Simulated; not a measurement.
Computed with an electronic-structure code on PBE0-D4/def2-TZVP structures; ΔE is electronic, products minus reactants. CCSD(T)/CBS is the MP2 limit (def2-TZVPP, def2-QZVPP) plus CCSD(T) − MP2 in def2-TZVPP, frozen cores. This one scheme is used for every species. Functionals use def2-TZVPP. No spin–orbit coupling; open shells (•) take unrestricted orbitals. One conformer a species, not always the lowest.

Consider the hydrogen abstraction from a C–H bond: `CCCF` + `[SiH3]`• → `C[CH]CF`• + SiH₄.

`CCCF`:

Z-matrix (Å, degrees):
```
C
C 1 1.519
H 1 1.091 2 110.8
H 1 1.092 2 111.2 3 -120.1
H 1 1.094 2 111.1 3 119.8
C 2 1.507 1 113.2 3 -59.2
H 2 1.095 1 110.4 3 62.7
H 2 1.096 1 110.4 3 -179.7
F 6 1.387 2 110.4 1 62.4
H 6 1.096 2 111.3 1 -56.6
H 6 1.094 2 111.5 1 -178.4
```

`[SiH3]`•:

Z-matrix (Å, degrees):
```
Si
H 1 1.486
H 1 1.486 2 111.3
H 1 1.486 2 111.3 3 124.6
```

`C[CH]CF`•:

Cartesian coordinates in Å:
```
C -0.212 1.020 -0.765
C -0.597 -0.073 0.155
C 0.417 -0.998 0.695
F 1.468 -0.299 1.292
H 0.698 1.521 -0.425
H 0.000 0.637 -1.776
H -1.003 1.765 -0.863
H -1.642 -0.294 0.335
H 0.876 -1.610 -0.097
H -0.006 -1.668 1.448
```

SiH₄:

Cartesian coordinates in Å:
```
Si 0.000 0.000 0.000
H 0.771 -0.759 -1.017
H 0.579 -0.246 1.345
H -1.416 -0.446 -0.019
H 0.066 1.451 -0.309
```

```
 level  ΔE (eV)
B2PLYP     0.42
  BLYP     0.35
```

**Question.** What does CCSD(T)/CBS give? (An estimate is asked.)

**Answer.** The program gave: +0.47 eV. The listed levels differ from it by -0.05, -0.12 eV.

Largest T1 diagnostic among the species: 0.015.

At CCSD(T), def2-SVP lies +0.07 eV from the extrapolated value and def2-TZVPP +0.02 eV. In def2-TZVPP, CCSD(T) changes the Hartree–Fock value by +0.23 eV (the triples alone add +0.03 eV) and MP2 changes it by +0.33 eV. Leaving LDA and LC-ωPBE aside and taking each functional with its dispersion term where it has one, the values, not all of them listed here, spread over 0.15 eV, from BHLYP-D4 to PBE-QIDH. LDA lies +0.09 eV from PBE without D4.

CCSD(T)/CBS has its own doubt, a few kJ/mol and more with outer-core shells, so smaller differences from it don't rank the levels.

Wall times of runs on species here (4 to 11 atoms): PBE0-D4/def2-TZVPP single point (4 runs), 0.45 to 1.7 s each on 2 to 4 threads; LC-wPBE/def2-TZVPP single point (2 runs), 1.1 to 1.6 s each on 2 to 4 threads; BHLYP-D4/def2-TZVPP single point (4 runs), 0.5 to 1.8 s each on 2 to 4 threads; MP2/def2-QZVPP single point (2 runs), 9 to 13 s each on 4 threads; CCSD(T)/def2-QZVPP single point (2 runs), 12 to 18 s each on 2 threads; PBE0-D4/def2-TZVP vibrational analysis (4 runs), 9 to 71 s each on 2 to 4 threads. They ran on AMD EPYC 7R13 or Intel Xeon Platinum 8175M (where recorded). Some hosts were shared, and the program was a development build.
